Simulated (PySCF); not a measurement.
# From one method to the next for S2⁺

What do other methods print for S2⁺?

Method: method and basis as typed in the scripts; program: PySCF 2.14.0.

1 further run of the same task is left out (it didn't finish).

## 1. Where the work starts

S2⁺: 2 atoms, charge 1, spin multiplicity 2.

Bond lengths: S1–S2 1.863 Å.

## 2. The run that the others are compared with

input.py reads:

```python
from pyscf import gto, scf, mcscf

mol = gto.M(
    atom='S 0 0 0; S 0 0 1.863',
    basis='pcseg-1',
    charge=1,
    spin=1,
    verbose=4,
)
mf = scf.ROHF(mol)
mf.kernel()
mc = mcscf.CASCI(mf, 6, 5)
mc.kernel()
mc.analyze()
mf.dip_moment()
print('orbital energies (hartree):', mf.mo_energy[..., max(0, mol.nelec[1]-3):mol.nelec[0]+3].round(4))
```

Started as:

```bash
$ python input.py
```

Log:

```text
PySCF version 2.14.0

[INPUT] verbose = 4
[INPUT] num. atoms = 2
[INPUT] num. electrons = 31
[INPUT] charge = 1
[INPUT] spin (= nelec alpha-beta = 2S) = 1
[INPUT] symmetry False subgroup None
[INPUT] Mole.unit = angstrom
[INPUT] Symbol           X                Y                Z      unit          X                Y                Z       unit  Magmom
[INPUT]  1 S      0.000000000000   0.000000000000   0.000000000000 AA    0.000000000000   0.000000000000   0.000000000000 Bohr   0.0
[INPUT]  2 S      0.000000000000   0.000000000000   1.863000000000 AA    0.000000000000   0.000000000000   3.520559770065 Bohr   0.0

nuclear repulsion = 72.7157090689855
number of shells = 6
number of NR pGTOs = 88
number of NR cGTOs = 36
basis = pcseg-1
ecp = {}

******** <class 'pyscf.scf.rohf.ROHF'> ********
method = ROHF
initial guess = minao
damping factor = 0
level_shift factor = 0
DIIS = <class 'pyscf.scf.diis.CDIIS'>
diis_start_cycle = 1
diis_space = 8
diis_damp = 0
SCF conv_tol = 1e-09
SCF conv_tol_grad = None
SCF max_cycles = 50
direct_scf = True
direct_scf_tol = 1e-13
num. doubly occ = 15  num. singly occ = 1
Set gradient conv threshold to 3.16228e-05
init E= -795.104190371759

WARN: HOMO -0.179685132007061 >= LUMO -0.179685132007056

cycle= 1 E= -794.577575340421  delta_E= 0.527  |g|= 0.363  |ddm|= 1.55
  HOMO = -0.529979116445269  LUMO = -0.384593107759454  gap/eV = 3.95615
cycle= 2 E= -794.631523498924  delta_E= -0.0539  |g|= 0.108  |ddm|= 0.625
  HOMO = -0.465937676131546  LUMO = -0.323440016414457  gap/eV = 3.87756
cycle= 3 E= -794.63521269446  delta_E= -0.00369  |g|= 0.0136  |ddm|= 0.125
  HOMO = -0.462146240980827  LUMO = -0.318445642691331  gap/eV = 3.91029
cycle= 4 E= -794.635307117256  delta_E= -9.44e-05  |g|= 0.00312  |ddm|= 0.0231
  HOMO = -0.46284890179003  LUMO = -0.318745730634484  gap/eV = 3.92125
cycle= 5 E= -794.635313016592  delta_E= -5.9e-06  |g|= 0.000361  |ddm|= 0.00575
  HOMO = -0.462909640157414  LUMO = -0.318777132670889  gap/eV = 3.92205
cycle= 6 E= -794.63531309582  delta_E= -7.92e-08  |g|= 4.21e-05  |ddm|= 0.000591
  HOMO = -0.462912798023231  LUMO = -0.318781329113964  gap/eV = 3.92202
cycle= 7 E= -794.635313097048  delta_E= -1.23e-09  |g|= 6.02e-06  |ddm|= 8.6e-05
  HOMO = -0.462913042723402  LUMO = -0.318782058394831  gap/eV = 3.92200
cycle= 8 E= -794.635313097074  delta_E= -2.61e-11  |g|= 6.19e-07  |ddm|= 1.43e-05
  HOMO = -0.462913104913191  LUMO = -0.318782064403914  gap/eV = 3.92201
Extra cycle  E= -794.635313097074  delta_E= 2.27e-13  |g|= 2.06e-07  |ddm|= 1.13e-06
converged SCF energy = -794.635313097074

******** <class 'pyscf.mcscf.casci.CASCI'> ********
CAS (3e+2e, 6o), ncore = 13, nvir = 17
natorb = False
canonicalization = True
sorting_mo_energy = False
******** <class 'pyscf.fci.direct_spin1.FCISolver'> ********
max. cycles = 200
conv_tol = 1e-08
davidson only = False
linear dependence = 1e-12
level shift = 0.001
max iter space = 12
nroots = 1
pspace_size = 400
spin = None
Density matrix diagonal elements [1.96325578e+00 1.88945441e+00 1.03363911e+00 1.11309285e-01
 1.32571027e-03 1.01570392e-03]
CASCI converged
CASCI E = -794.680981510688  E(CI) = -7.19180299403206  S^2 = 0.7500000
Natural occ [1.96325578e+00 1.88945441e+00 1.03363911e+00 1.11309285e-01
 1.32571027e-03 1.01570392e-03]
Natural orbital (expansion on meta-Lowdin AOs) in CAS space
               #1        #2        #3        #4        #5
0 S 1s          -0.00000   0.00000  -0.00000  -0.00000  -0.00018
0 S 2s           0.00000  -0.00000   0.00000   0.00000   0.00181
0 S 3s          -0.00000   0.00000  -0.00000  -0.00000  -0.25565
0 S 4s          -0.00000   0.00000   0.00000  -0.00000  -0.04661
0 S 2px         -0.00485  -0.00121   0.00405   0.00098  -0.00000
0 S 2py          0.00107  -0.00550  -0.00089   0.00445   0.00000
0 S 2pz         -0.00000  -0.00000  -0.00000   0.00000   0.00283
0 S 3px          0.68501   0.15099  -0.68994  -0.15149   0.00000
0 S 3py         -0.15124   0.68388   0.15233  -0.68614   0.00000
0 S 3pz          0.00000   0.00000   0.00000   0.00000  -0.59211
0 S 4px         -0.05228  -0.00854  -0.00147  -0.01535   0.00000
0 S 4py          0.01154  -0.03869   0.00032  -0.06953  -0.00000
0 S 4pz         -0.00000  -0.00000  -0.00000   0.00000  -0.26663
0 S 3dxy         0.00000   0.00000   0.00000  -0.00000  -0.00049
0 S 3dyz        -0.01525   0.08685  -0.00597   0.03344  -0.00000
0 S 3dz^2        0.00000  -0.00000   0.00000   0.00000   0.10378
0 S 3dxz         0.06905   0.01917   0.02703   0.00738  -0.00000
0 S 3dx2-y2      0.00000  -0.00000   0.00000  -0.00000   0.00105
1 S 1s          -0.00000   0.00000  -0.00000  -0.00000   0.00018
1 S 2s           0.00000  -0.00000   0.00000   0.00000  -0.00181
1 S 3s          -0.00000  -0.00000  -0.00000  -0.00000   0.25565
1 S 4s          -0.00000  -0.00000   0.00000  -0.00000   0.04661
1 S 2px         -0.00485  -0.00121  -0.00405  -0.00098  -0.00000
1 S 2py          0.00107  -0.00550   0.00089  -0.00445  -0.00000
1 S 2pz          0.00000   0.00000   0.00000  -0.00000   0.00283
1 S 3px          0.68501   0.15099   0.68994   0.15149   0.00000
1 S 3py         -0.15124   0.68388  -0.15233   0.68614   0.00000
1 S 3pz         -0.00000  -0.00000  -0.00000  -0.00000  -0.59211
1 S 4px         -0.05228  -0.00854   0.00147   0.01535   0.00000
1 S 4py          0.01154  -0.03869  -0.00032   0.06953   0.00000
1 S 4pz          0.00000  -0.00000   0.00000  -0.00000  -0.26663
1 S 3dxy         0.00000   0.00000  -0.00000   0.00000   0.00049
1 S 3dyz         0.01525  -0.08685  -0.00597   0.03344   0.00000
1 S 3dz^2        0.00000   0.00000   0.00000   0.00000  -0.10378
1 S 3dxz        -0.06905  -0.01917   0.02703   0.00738   0.00000
1 S 3dx2-y2      0.00000  -0.00000  -0.00000   0.00000  -0.00105
               #6
0 S 1s          -0.00007
0 S 2s           0.00047
0 S 3s           0.01953
0 S 4s           0.23063
0 S 2px         -0.00000
0 S 2py          0.00000
0 S 2pz         -0.00032
0 S 3px          0.00000
0 S 3py          0.00000
0 S 3pz          0.14554
0 S 4px         -0.00000
0 S 4py          0.00000
0 S 4pz          0.55123
0 S 3dxy         0.00193
0 S 3dyz        -0.00000
0 S 3dz^2       -0.34839
0 S 3dxz        -0.00000
0 S 3dx2-y2     -0.00416
1 S 1s          -0.00007
1 S 2s           0.00047
1 S 3s           0.01953
1 S 4s           0.23063
1 S 2px          0.00000
1 S 2py         -0.00000
1 S 2pz          0.00032
1 S 3px         -0.00000
1 S 3py         -0.00000
1 S 3pz         -0.14554
1 S 4px          0.00000
1 S 4py         -0.00000
1 S 4pz         -0.55123
1 S 3dxy         0.00193
1 S 3dyz        -0.00000
1 S 3dz^2       -0.34839
1 S 3dxz        -0.00000
1 S 3dx2-y2     -0.00416
<mo_coeff-mcscf|mo_coeff-hf>  1      1        1.00000000
<mo_coeff-mcscf|mo_coeff-hf>  2      2        1.00000000
<mo_coeff-mcscf|mo_coeff-hf>  3      3        0.99999957
<mo_coeff-mcscf|mo_coeff-hf>  4      4        0.99999957
<mo_coeff-mcscf|mo_coeff-hf>  5      5        0.99999957
<mo_coeff-mcscf|mo_coeff-hf>  6      6        0.99999957
<mo_coeff-mcscf|mo_coeff-hf>  7      7        1.00000000
<mo_coeff-mcscf|mo_coeff-hf>  8      8        1.00000000
<mo_coeff-mcscf|mo_coeff-hf>  9      9        1.00000000
<mo_coeff-mcscf|mo_coeff-hf>  10     10       1.00000000
<mo_coeff-mcscf|mo_coeff-hf>  11     11       0.99998114
<mo_coeff-mcscf|mo_coeff-hf>  12     12       1.00000000
<mo_coeff-mcscf|mo_coeff-hf>  13     13       0.99998114
<mo_coeff-mcscf|mo_coeff-hf>  14     14       1.00000000
<mo_coeff-mcscf|mo_coeff-hf>  15     15       1.00000000
<mo_coeff-mcscf|mo_coeff-hf>  16     16       1.00000000
<mo_coeff-mcscf|mo_coeff-hf>  17     17       1.00000000
<mo_coeff-mcscf|mo_coeff-hf>  18     18       1.00000000
<mo_coeff-mcscf|mo_coeff-hf>  19     19       1.00000000
<mo_coeff-mcscf|mo_coeff-hf>  20     20       0.99999643
<mo_coeff-mcscf|mo_coeff-hf>  21     21       0.99998890
<mo_coeff-mcscf|mo_coeff-hf>  22     22       0.99999287
<mo_coeff-mcscf|mo_coeff-hf>  23     23       0.99999624
<mo_coeff-mcscf|mo_coeff-hf>  24     24       0.99999678
<mo_coeff-mcscf|mo_coeff-hf>  25     25       0.99999509
<mo_coeff-mcscf|mo_coeff-hf>  26     26       0.99998890
<mo_coeff-mcscf|mo_coeff-hf>  27     27       0.99999643
<mo_coeff-mcscf|mo_coeff-hf>  28     28       0.99999167
<mo_coeff-mcscf|mo_coeff-hf>  29     29       0.99999985
<mo_coeff-mcscf|mo_coeff-hf>  30     30       1.00000000
<mo_coeff-mcscf|mo_coeff-hf>  31     32       0.99999897
<mo_coeff-mcscf|mo_coeff-hf>  32     31       1.00000000
<mo_coeff-mcscf|mo_coeff-hf>  33     33       0.99999634
<mo_coeff-mcscf|mo_coeff-hf>  34     34       0.99999509
<mo_coeff-mcscf|mo_coeff-hf>  35     35       0.99999678
<mo_coeff-mcscf|mo_coeff-hf>  36     36       0.99999419
** Largest CI components **
  [alpha occ-orbitals] [beta occ-orbitals]            CI coefficient
  [0 1 2]              [0 1]                           0.962442630583
  [0 1 2]              [2 3]                          -0.105359066429
  [0 2 3]              [1 2]                          -0.145421249722
  [0 2 3]              [0 3]                           0.194633072106
 ** Mulliken pop on meta-lowdin orthogonal AOs  **
 ** Mulliken pop  **
pop of  0 S 1s            2.00000
pop of  0 S 2s            1.99999
pop of  0 S 3s            1.82497
pop of  0 S 4s            0.00691
pop of  0 S 2px           1.99998
pop of  0 S 2py           1.99996
pop of  0 S 2pz           1.99998
pop of  0 S 3px           1.45897
pop of  0 S 3py           1.00508
pop of  0 S 3pz           1.12788
pop of  0 S 4px           0.00553
pop of  0 S 4py           0.00363
pop of  0 S 4pz           0.02173
pop of  0 S 3dxy          0.00000
pop of  0 S 3dyz          0.01487
pop of  0 S 3dz^2         0.01970
pop of  0 S 3dxz          0.01082
pop of  0 S 3dx2-y2       0.00001
pop of  1 S 1s            2.00000
pop of  1 S 2s            1.99999
pop of  1 S 3s            1.82497
pop of  1 S 4s            0.00691
pop of  1 S 2px           1.99998
pop of  1 S 2py           1.99996
pop of  1 S 2pz           1.99998
pop of  1 S 3px           1.45897
pop of  1 S 3py           1.00508
pop of  1 S 3pz           1.12788
pop of  1 S 4px           0.00553
pop of  1 S 4py           0.00363
pop of  1 S 4pz           0.02173
pop of  1 S 3dxy          0.00000
pop of  1 S 3dyz          0.01487
pop of  1 S 3dz^2         0.01970
pop of  1 S 3dxz          0.01082
pop of  1 S 3dx2-y2       0.00001
 ** Mulliken atomic charges  **
charge of    0S =      0.50000
charge of    1S =      0.50000
Mulliken spin population analysis on meta-Lowdin AOs:
 ** Mulliken pop on meta-lowdin orthogonal AOs  **
 ** Mulliken pop  **
pop of  0 S 1s            0.00000
pop of  0 S 2s            0.00000
pop of  0 S 3s            0.00001
pop of  0 S 4s           -0.00000
pop of  0 S 2px           0.00002
pop of  0 S 2py           0.00000
pop of  0 S 2pz           0.00000
pop of  0 S 3px           0.47433
pop of  0 S 3py           0.02466
pop of  0 S 3pz           0.00003
pop of  0 S 4px           0.00009
pop of  0 S 4py           0.00005
pop of  0 S 4pz          -0.00001
pop of  0 S 3dxy         -0.00000
pop of  0 S 3dyz         -0.00001
pop of  0 S 3dz^2        -0.00001
pop of  0 S 3dxz          0.00085
pop of  0 S 3dx2-y2      -0.00000
pop of  1 S 1s            0.00000
pop of  1 S 2s            0.00000
pop of  1 S 3s            0.00001
pop of  1 S 4s           -0.00000
pop of  1 S 2px           0.00002
pop of  1 S 2py           0.00000
pop of  1 S 2pz           0.00000
pop of  1 S 3px           0.47433
pop of  1 S 3py           0.02466
pop of  1 S 3pz           0.00003
pop of  1 S 4px           0.00009
pop of  1 S 4py           0.00005
pop of  1 S 4pz          -0.00001
pop of  1 S 3dxy         -0.00000
pop of  1 S 3dyz         -0.00001
pop of  1 S 3dz^2        -0.00001
pop of  1 S 3dxz          0.00085
pop of  1 S 3dx2-y2      -0.00000
 ** Mulliken atomic charges  **
charge of    0S =     15.50000
charge of    1S =     15.50000
spop of 0 S 1s          0.00000
spop of 0 S 2s          0.00000
spop of 0 S 3s          0.00001
spop of 0 S 4s         -0.00000
spop of 0 S 2px         0.00002
spop of 0 S 2py         0.00000
spop of 0 S 2pz         0.00000
spop of 0 S 3px         0.47433
spop of 0 S 3py         0.02466
spop of 0 S 3pz         0.00003
spop of 0 S 4px         0.00009
spop of 0 S 4py         0.00005
spop of 0 S 4pz        -0.00001
spop of 0 S 3dxy       -0.00000
spop of 0 S 3dyz       -0.00001
spop of 0 S 3dz^2      -0.00001
spop of 0 S 3dxz        0.00085
spop of 0 S 3dx2-y2    -0.00000
spop of 1 S 1s          0.00000
spop of 1 S 2s          0.00000
spop of 1 S 3s          0.00001
spop of 1 S 4s         -0.00000
spop of 1 S 2px         0.00002
spop of 1 S 2py         0.00000
spop of 1 S 2pz         0.00000
spop of 1 S 3px         0.47433
spop of 1 S 3py         0.02466
spop of 1 S 3pz         0.00003
spop of 1 S 4px         0.00009
spop of 1 S 4py         0.00005
spop of 1 S 4pz        -0.00001
spop of 1 S 3dxy       -0.00000
spop of 1 S 3dyz       -0.00001
spop of 1 S 3dz^2      -0.00001
spop of 1 S 3dxz        0.00085
spop of 1 S 3dx2-y2    -0.00000
Mulliken atomic spins:
spin of  0S =      0.50000
spin of  1S =      0.50000

WARN: System has nonzero charge 1; the dipole moment is origin-dependent.
Location of origin: [0. 0. 0.]

Dipole moment(X, Y, Z, Debye):  0.00000,  0.00000,  4.47419
orbital energies (hartree): [-0.8114 -0.7661 -0.7423 -0.4629 -0.3188 -0.1044  0.0855]
```

Run time: 0.8 s. Hardware: 1 thread, shared host.

Base result: E(SCF) = -794.635313 Eh, 8 cycles, E(CAS) − E(SCF) = -0.04567 Eh.

The bond length is a typed value, not an optimised one. The dipole of an ion depends on the origin.

Natural occupations of the active orbitals: 1.96, 1.89, 1.03, 0.11, 0.00, 0.00. 2 lie more than 0.1 from a whole number, so several configurations matter.

## 3. SCF alone

Run 1 changes step after the SCF: casci → none.

Edit input.py of step 2 so:

```diff
@@ -1,2 +1,2 @@
-from pyscf import gto, scf, mcscf
+from pyscf import gto, scf
 
@@ -11,5 +11,2 @@
 mf.kernel()
-mc = mcscf.CASCI(mf, 6, 5)
-mc.kernel()
-mc.analyze()
 mf.dip_moment()
```

Started as:

```bash
$ python input.py
```

Log (excerpt; [...] marks lines left out):

```text
[lines on the frontier levels of each cycle are left out]
[... 36 set-up lines left out, the same as in an earlier log ...]
init E= -795.104190371759

cycle= 1 E= -794.577575340421  delta_E= 0.527  |g|= 0.363  |ddm|= 1.55
cycle= 2 E= -794.631523498924  delta_E= -0.0539  |g|= 0.108  |ddm|= 0.625
cycle= 3 E= -794.63521269446  delta_E= -0.00369  |g|= 0.0136  |ddm|= 0.125
cycle= 4 E= -794.635307117256  delta_E= -9.44e-05  |g|= 0.00312  |ddm|= 0.0231
cycle= 5 E= -794.635313016592  delta_E= -5.9e-06  |g|= 0.000361  |ddm|= 0.00575
cycle= 6 E= -794.63531309582  delta_E= -7.92e-08  |g|= 4.21e-05  |ddm|= 0.000591
cycle= 7 E= -794.635313097048  delta_E= -1.23e-09  |g|= 6.02e-06  |ddm|= 8.6e-05
cycle= 8 E= -794.635313097074  delta_E= -2.61e-11  |g|= 6.19e-07  |ddm|= 1.43e-05
Extra cycle  E= -794.635313097074  delta_E= 2.27e-13  |g|= 2.06e-07  |ddm|= 1.13e-06
converged SCF energy = -794.635313097074

WARN: System has nonzero charge 1; the dipole moment is origin-dependent.
Location of origin: [0. 0. 0.]

Dipole moment(X, Y, Z, Debye):  0.00000,  0.00000,  4.47419
orbital energies (hartree): [-0.8114 -0.7661 -0.7423 -0.4629 -0.3188 -0.1044  0.0855]
```

Run time: 0.57 s. Hardware: 1 thread, shared host.

Outcome: E(SCF) = -794.635313 Eh (no change), 8 cycles.

## 4. CCSD

Run 2 changes step after the SCF: casci → ccsd; frozen orbitals: none → 10.

Edit input.py of step 2 so:

```diff
@@ -1,2 +1,2 @@
-from pyscf import gto, scf, mcscf
+from pyscf import gto, scf, cc
 
@@ -11,5 +11,4 @@
 mf.kernel()
-mc = mcscf.CASCI(mf, 6, 5)
-mc.kernel()
-mc.analyze()
+mycc = cc.CCSD(mf, frozen=10)
+mycc.kernel()
 mf.dip_moment()
```

Started as:

```bash
$ python input.py
```

Log:

```text
[... 36 set-up lines left out, the same as in an earlier log ...]
init E= -795.104190371759

WARN: HOMO -0.179685132007061 >= LUMO -0.179685132007056

cycle= 1 E= -794.577575340421  delta_E= 0.527  |g|= 0.363  |ddm|= 1.55
  HOMO = -0.529979116445269  LUMO = -0.384593107759454  gap/eV = 3.95615
cycle= 2 E= -794.631523498924  delta_E= -0.0539  |g|= 0.108  |ddm|= 0.625
  HOMO = -0.465937676131546  LUMO = -0.323440016414457  gap/eV = 3.87756
cycle= 3 E= -794.63521269446  delta_E= -0.00369  |g|= 0.0136  |ddm|= 0.125
  HOMO = -0.462146240980827  LUMO = -0.318445642691331  gap/eV = 3.91029
cycle= 4 E= -794.635307117256  delta_E= -9.44e-05  |g|= 0.00312  |ddm|= 0.0231
  HOMO = -0.46284890179003  LUMO = -0.318745730634484  gap/eV = 3.92125
cycle= 5 E= -794.635313016592  delta_E= -5.9e-06  |g|= 0.000361  |ddm|= 0.00575
  HOMO = -0.462909640157414  LUMO = -0.318777132670889  gap/eV = 3.92205
cycle= 6 E= -794.63531309582  delta_E= -7.92e-08  |g|= 4.21e-05  |ddm|= 0.000591
  HOMO = -0.462912798023231  LUMO = -0.318781329113964  gap/eV = 3.92202
cycle= 7 E= -794.635313097048  delta_E= -1.23e-09  |g|= 6.02e-06  |ddm|= 8.6e-05
  HOMO = -0.462913042723402  LUMO = -0.318782058394831  gap/eV = 3.92200
cycle= 8 E= -794.635313097074  delta_E= -2.61e-11  |g|= 6.19e-07  |ddm|= 1.43e-05
  HOMO = -0.462913104913191  LUMO = -0.318782064403914  gap/eV = 3.92201
Extra cycle  E= -794.635313097074  delta_E= 2.27e-13  |g|= 2.06e-07  |ddm|= 1.13e-06
converged SCF energy = -794.635313097074

WARN: RCCSD method does not support ROHF method. ROHF object is converted to UHF object and UCCSD method is called.

******** <class 'pyscf.cc.uccsd.UCCSD'> ********
CC2 = 0
CCSD nocc = (np.int64(6), np.int64(5)), nmo = (26, 26)
frozen orbitals 10
max_cycle = 50
direct = 0
conv_tol = 1e-07
conv_tol_normt = 1e-06
diis_space = 6
diis_start_cycle = 0
diis_start_energy_diff = 1e+09
Init t2, MP2 energy = -0.25846802632517
Init E_corr(UCCSD) = -0.262245049884545
cycle = 1  E_corr(UCCSD) = -0.261628445373714  dE = 0.000616604511  norm(t1,t2) = 0.0921907
cycle = 2  E_corr(UCCSD) = -0.273611761331258  dE = -0.011983316  norm(t1,t2) = 0.0308241
cycle = 3  E_corr(UCCSD) = -0.273673134996697  dE = -6.13736654e-05  norm(t1,t2) = 0.0128181
cycle = 4  E_corr(UCCSD) = -0.275562986740328  dE = -0.00188985174  norm(t1,t2) = 0.00647386
cycle = 5  E_corr(UCCSD) = -0.275421692161304  dE = 0.000141294579  norm(t1,t2) = 0.00147556
cycle = 6  E_corr(UCCSD) = -0.275422367109158  dE = -6.74947853e-07  norm(t1,t2) = 0.000288482
cycle = 7  E_corr(UCCSD) = -0.275431581154403  dE = -9.21404525e-06  norm(t1,t2) = 9.69398e-05
cycle = 8  E_corr(UCCSD) = -0.275430433313704  dE = 1.1478407e-06  norm(t1,t2) = 2.90172e-05
cycle = 9  E_corr(UCCSD) = -0.275430048302457  dE = 3.85011246e-07  norm(t1,t2) = 1.09543e-05
cycle = 10  E_corr(UCCSD) = -0.275430149761916  dE = -1.01459458e-07  norm(t1,t2) = 2.77256e-06
cycle = 11  E_corr(UCCSD) = -0.275430128277026  dE = 2.14848898e-08  norm(t1,t2) = 9.89634e-07
UCCSD converged
E(UCCSD) = -794.9107432253505  E_corr = -0.275430128277026

WARN: System has nonzero charge 1; the dipole moment is origin-dependent.
Location of origin: [0. 0. 0.]

Dipole moment(X, Y, Z, Debye):  0.00000,  0.00000,  4.47419
orbital energies (hartree): [-0.8114 -0.7661 -0.7423 -0.4629 -0.3188 -0.1044  0.0855]
```

Run time: 1 s. Hardware: 1 thread, shared host.

Outcome: E(SCF) = -794.635313 Eh (no change), 8 cycles, E(CCSD) − E(SCF) = -0.27543 Eh.

[end of part 1 of 3]
